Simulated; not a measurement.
Results of r²SCAN+rVV10 (plane waves, PAW) for wurtzite AgI.

Numerical settings: plane-wave cutoff 560 eV, 12×12×6 k mesh (along the axes of the cell as run), Fermi–Dirac smearing 0.01 eV, no spin polarisation, scalar-relativistic PAW data made under PBE.

Shape and atoms are relaxed at each volume.

Pressure at four volumes; x = ln(V/34.593 Å³). One pressure is withheld.

```json
[
 {"V (Å³/atom)": "33.209", "x": "-0.0408", "P (GPa)": "1.451"},
 {"V (Å³/atom)": "34.593", "x": "0.0000", "P (GPa)": "-0.002"},
 {"V (Å³/atom)": "35.285", "x": "0.0198", "P (GPa)": "-0.607"},
 {"V (Å³/atom)": "35.977", "x": "0.0392", "P (GPa)": "?"}
]
```

Q: Pass a parabola P(x) through the three rows shown, estimate the bulk modulus and its pressure derivative near zero pressure, and predict the withheld pressure.

A: Slopes between the rows: (-0.002 − (1.451))/(0.0000 − (-0.0408)) = -35.61 and (-0.607 − (-0.002))/(0.0198 − (0.0000)) = -30.56 GPa. Their difference over the span 0.0606 is c = 5.05/0.0606 = 83.3 GPa, so P(x) = 1.451 + (-35.61)(x − (-0.0408)) + 83.3 (x − (-0.0408))(x − (0.0000)). At the middle row B = −dP/dx = −[-35.61 + 83.3 × 0.0408] = 32.2 GPa, and B′ = dB/dP = 2c/B = 5.2. At x = 0.0392 the parabola gives -1.137 GPa; the run gives -1.140 GPa. The Birch–Murnaghan fit to the energies at all volumes has B0 = 32.1 GPa and B′ = 4.9.

Note: the bulk modulus comes from volumes at which shape and atoms were relaxed.

Spin–orbit coupling is not included.
